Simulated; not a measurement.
## What each rung costs, and what it gives

The pair of Cl₂ (SMILES ClCl, atoms 1–2) and CH₃F (SMILES CF, atoms 3–7), both closed shells, in one local arrangement (a lower one may exist), relaxed at PBE0-D4/def2-TZVP:

Cl1  (-0.279, 0.094, -4.055)
Cl2  (-0.146, -0.502, -2.165)
C3  (0.087, 0.138, 1.276)
F4  (0.046, -1.057, 0.585)
H5  (0.962, 0.704, 0.952)
H6  (0.153, -0.079, 2.344)
H7  (-0.823, 0.701, 1.063)
(Å)

Interaction energies are counterpoise-corrected; the time is that of the whole pair.

Computed with an electronic-structure code (basis: as named in each row); correlated methods freeze the cores. B3LYP uses VWN-RPA correlation. Extrapolation: Hartree–Fock as exp(−7.88 √X), correlation as X^−2.97.

Times are rough, for one single point on 4 threads of a shared host (AMD EPYC 9R45).

The estimate by CCSD(T) at an estimated basis limit (MP2 extrapolated from triple and quadruple zeta, plus CCSD(T) − MP2 in triple zeta) is -0.087 eV.

```json
{"method": "HF", "basis": "STO-3G", "time (s)": "under 1", "interaction energy (eV)": "0.033", "method less estimate": "0.121"}
{"method": "PBE-D4", "basis": "STO-3G", "time (s)": "under 1", "interaction energy (eV)": "-0.139", "method less estimate": "-0.051"}
{"method": "SPW92", "basis": "def2-SVP", "time (s)": "under 1", "interaction energy (eV)": "-0.151", "method less estimate": "-0.063"}
{"method": "B3LYP-D4", "basis": "6-31G", "time (s)": "under 1", "interaction energy (eV)": "-0.085", "method less estimate": "0.003"}
{"method": "PBE-D4", "basis": "def2-SVP", "time (s)": "under 1", "interaction energy (eV)": "-0.100", "method less estimate": "-0.013"}
{"method": "PBE0-D4", "basis": "def2-SVP", "time (s)": "under 1", "interaction energy (eV)": "-0.089", "method less estimate": "-0.001"}
{"method": "CCSD(T)", "basis": "def2-SVP", "time (s)": "under 1", "interaction energy (eV)": "-0.026", "method less estimate": "0.062"}
{"method": "PBE-D4", "basis": "def2-TZVPPD", "time (s)": "under 1", "interaction energy (eV)": "-0.101", "method less estimate": "-0.014"}
{"method": "revPBE-D4", "basis": "def2-TZVPPD", "time (s)": "under 1", "interaction energy (eV)": "-0.079", "method less estimate": "0.008"}
{"method": "BLYP-D4", "basis": "def2-TZVPPD", "time (s)": "under 1", "interaction energy (eV)": "-0.091", "method less estimate": "-0.003"}
{"method": "wB97M-V", "basis": "def2-SVP", "time (s)": "under 1", "interaction energy (eV)": "-0.085", "method less estimate": "0.002"}
{"method": "B3LYP-D4", "basis": "def2-TZVPPD", "time (s)": "under 1", "interaction energy (eV)": "-0.090", "method less estimate": "-0.003"}
{"method": "PBE0-D4", "basis": "def2-TZVPPD", "time (s)": "under 1", "interaction energy (eV)": "-0.088", "method less estimate": "0.000"}
{"method": "HSE06-D4", "basis": "def2-TZVPPD", "time (s)": "under 1", "interaction energy (eV)": "-0.088", "method less estimate": "-0.001"}
{"method": "r2SCAN-D4", "basis": "def2-TZVPPD", "time (s)": "1", "interaction energy (eV)": "-0.109", "method less estimate": "-0.021"}
{"method": "B2PLYP", "basis": "def2-TZVPPD", "time (s)": "2", "interaction energy (eV)": "-0.062", "method less estimate": "0.026"}
{"method": "wB97X-V", "basis": "def2-TZVPPD", "time (s)": "2", "interaction energy (eV)": "-0.087", "method less estimate": "0.000"}
{"method": "wB97M-V", "basis": "def2-TZVPPD", "time (s)": "2", "interaction energy (eV)": "-0.088", "method less estimate": "0.000"}
{"method": "B97M-V", "basis": "def2-TZVPPD", "time (s)": "2", "interaction energy (eV)": "-0.101", "method less estimate": "-0.014"}
{"method": "MP2", "basis": "def2-QZVPPD", "time (s)": "4", "interaction energy (eV)": "-0.090", "method less estimate": "-0.002"}
{"method": "CCSD(T)", "basis": "def2-TZVPPD", "time (s)": "23", "interaction energy (eV)": "-0.074", "method less estimate": "0.013"}
```

T1 diagnostic: at most 0.011.
